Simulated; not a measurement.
Abstraction of F: C3H4F2 + SiH3(SiH2) → C3H4F + SiH2(SiH3)F

Species: C3H4F2 `F/C=C\CF`, singlet; SiH3(SiH2), doublet; C3H4F `[H]/[C]=C/CF`, doublet; SiH2(SiH3)F, singlet. A radical takes F: the energy is the difference in strength between the C–F bond broken and the Si–F bond made.

Shapes, held fixed at every level: PBE0-D4/def2-TZVP. Flexible molecules stand in one conformer, not always the lowest. Programs: an electronic-structure code. Electronic energies: no zero-point or thermal term.

| level | kind | ΔE (kJ/mol) | core time (sum over the molecules) |
| --- | --- | --- | --- |
| HF/def2-TZVPP | Hartree–Fock | -126.3 | – |
| SPW92/def2-TZVPP | LDA | -43.1 | 15 s |
| B3LYP-D4/def2-TZVPP | global hybrid | -82.2 | 38 s |
| BHLYP-D4/def2-TZVPP | global hybrid | -94.4 | 36 s |
| PBE0-D4/def2-TZVPP | global hybrid | -68.2 | 30 s |
| wB97M-V/def2-TZVPP | range-separated hybrid | -82.5 | 1.9 min |
| B2PLYP/def2-TZVPP | double hybrid | -87.0 | 53 s |

B2PLYP/def2-TZVPP gives ΔE = -87.0 kJ/mol; the levels span -126.3 to -43.1. The median of the levels is -82.5. No measured value is set beside it here. Spin contamination: C3H4F (⟨S²⟩ up to 0.93). Open shells run unrestricted unless RO is named. Core time is wall time times threads, on shared x86 and Arm servers, and rough.

Time and hardware: 31 timed runs behind this (inputs of 7 to 9 atoms) took 0.9 s to 3.1 min of wall time each (median 5.5 s), on 2 threads of AMD EPYC 7R13 (where recorded), plus one NVIDIA H100 GPU for one of the runs. Some hosts and some GPUs were shared, and the program was a development build.
